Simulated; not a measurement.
Final energies of [diphosphorus]+ in kcal/mol relative to the state "doublet", each level at its own relaxed geometry (unnamed code in def2-TZVP; the program runs unrestricted). A few starts can't show that the lowest structure is among them.

The multiplicity alone is fixed; the levels may sit in different spatial states of the open shells. CCSD(T) was run as well and is left out as doubtful (T1 = 0.085).

The structure taken as zero, at PBE0/def2-TZVP:

```xyz
2

P      0.9827     0.0120     0.0032
P     -0.9827    -0.0120    -0.0032
```
Charge +1, spin multiplicity 2.

```csv
state,ends at PBE0 as,PBE,r2SCAN,B3LYP (VWN5),PBE0
quartet,bonds of the start (D∞h),42.1,41.3,41.3,39.1
doublet,bonds of the start (D∞h),0.0,0.0,0.0,0.0
```
